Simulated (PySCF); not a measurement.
# BH2Cl− (SMILES [BH2-]Cl) at USVWN5/STO-6G

What is the vertical doublet–quartet gap of BH2Cl− at USVWN5/STO-6G? Input form: a Python script.

Program for the calculation: PySCF 2.14.0.

10 further runs of the same task are left out: 1 that didn't finish, 9 set aside as unsound or not needed.

## Step 1: The system as given

BH2Cl−: 4 atoms, total charge -1, spin state doublet. As SMILES, `[BH2-]Cl`. The shape is that of a GFN2-xTB optimisation.

Bond lengths: B1–Cl2 1.923 Å, B1–H3 1.212 Å, B1–H4 1.212 Å. Angles: Cl2–B1–H3 107.8°, Cl2–B1–H4 107.8°, H3–B1–H4 115.8°.

## Step 2: A single-point energy at USVWN5/STO-6G

File job.py:

```python
# [BH2-]Cl
from pyscf import gto, dft

mol = gto.M(
    atom='''
B       -0.072740      -0.194320      -0.337270
Cl       1.390160       0.062360       0.884750
H       -0.963970      -0.752550       0.264630
H       -0.353460       0.884500      -0.812110
''',
    verbose=4,
    spin=1,
    max_memory=1860,
    charge=-1,
    basis='sto-6g',
)

myscf = dft.UKS(mol)
myscf.xc = 'svwn'
myscf.grids.level = 5
myscf.conv_tol = 1e-10
myscf.kernel()
if not myscf.converged:
    myscf = myscf.newton().run(myscf.mo_coeff, myscf.mo_occ)

e_tot = myscf.e_tot
print('E = %.10f Eh' % e_tot)
```

Command:

```sh
$ OMP_NUM_THREADS=1 python job.py
```

The program printed:

```text
PySCF version 2.14.0

[INPUT] num. atoms = 4
[INPUT] num. electrons = 25
[INPUT] charge = -1
[INPUT] spin (= nelec alpha-beta = 2S) = 1
[INPUT] symmetry False subgroup None
[INPUT] Mole.unit = angstrom
[INPUT] Symbol           X                Y                Z      unit          X                Y                Z       unit  Magmom
[INPUT]  1 B     -0.072740000000  -0.194320000000  -0.337270000000 AA   -0.137458678301  -0.367211580525  -0.637347930032 Bohr   0.0
[INPUT]  2 Cl     1.390160000000   0.062360000000   0.884750000000 AA    2.627021669325   0.117843321128   1.671935188709 Bohr   0.0
[INPUT]  3 H     -0.963970000000  -0.752550000000   0.264630000000 AA   -1.821639292297  -1.422113395041   0.500078224344 Bohr   0.0
[INPUT]  4 H     -0.353460000000   0.884500000000  -0.812110000000 AA   -0.667942595989   1.671462757178  -1.534665483021 Bohr   0.0

[... 76 lines left out ...]
converged SCF energy = -482.627665557922  <S^2> = 0.75210361  2S+1 = 2.0021025
E = -482.6276655579 Eh
```

Wall time 1.9 s (1 thread of Arm Neoverse V2, shared host); peak memory 0.14 GiB.

## Step 3: The quartet, same level

File input.xyz:

```xyz
4

B     -0.072740    -0.194320    -0.337270
Cl     1.390160     0.062360     0.884750
H     -0.963970    -0.752550     0.264630
H     -0.353460     0.884500    -0.812110
```

File input.py:

```python
from pyscf import gto, dft

molecule = gto.M(
    atom='input.xyz',
    max_memory=1860,
    verbose=3,
    charge=-1,
    spin=3,
    basis='sto-6g',
)

calc0 = dft.UKS(molecule)
calc0.xc = 'svwn'
calc0.conv_tol = 1e-10
calc0.grids.level = 5
calc0.kernel()
if not calc0.converged:
    calc0 = calc0.newton().run(calc0.mo_coeff, calc0.mo_occ)

e_final = calc0.e_tot
print('E(%s) = %.9f' % ('SVWN5', e_final))
```

Command:

```sh
$ OMP_NUM_THREADS=1 python input.py
```

The program printed:

```text
WARN: HOMO 0.0895574442875798 >= LUMO -0.303905251414267

WARN: HOMO 0.619667960431058 >= LUMO 0.16109180492171

WARN: HOMO 0.577855613908301 >= LUMO 0.15727222033843

WARN: HOMO 0.562612608525503 >= LUMO 0.144571903617507

WARN: HOMO 0.562766879419553 >= LUMO 0.142274640131317

WARN: HOMO 0.562954762933933 >= LUMO 0.141585287906258

WARN: HOMO 0.563020938758146 >= LUMO 0.141548124406511

WARN: HOMO 0.56303501279952 >= LUMO 0.141552159707967

WARN: HOMO 0.563022671998308 >= LUMO 0.141556963285359

WARN: HOMO 0.563025022211647 >= LUMO 0.141558196489823

WARN: HOMO 0.5630247278197 >= LUMO 0.141557868308978

WARN: HOMO 0.563024662893076 >= LUMO 0.141557909997954

converged SCF energy = -482.231027047952  <S^2> = 3.7509085  2S+1 = 4.0004542
E(SVWN5) = -482.231027048
```

Wall time 2.2 s (1 thread of Arm Neoverse V2, shared host); peak memory 0.14 GiB.

## Step 4: What came out

At USVWN5/STO-6G:

| quantity | value |
| --- | --- |
| doublet: total energy | -482.62767 Eh |
| doublet: HOMO energy (highest over α and β) | 7.60 eV |
| doublet: LUMO energy (lowest over α and β) | 10.20 eV |
| doublet: ⟨S²⟩ | 0.752 |
| quartet: total energy | -482.23103 Eh |
| quartet: HOMO energy (highest over α and β) | 15.32 eV |
| quartet: ⟨S²⟩ | 3.751 |
| vertical energy of the quartet above the doublet | 10.793 eV |

**Reading.** At this shape the quartet lies 10.79 eV (1041 kJ/mol) above the doublet. For an anion a state so high probably lies above electron detachment. In a minimal basis such a difference can be off by several eV, whatever the method. Mulliken charges (doublet) run from -0.49 on Cl2 to -0.15 on H3. Mulliken charges (quartet) run from -0.46 on B1 to -0.09 on H3; they depend strongly on the basis. 
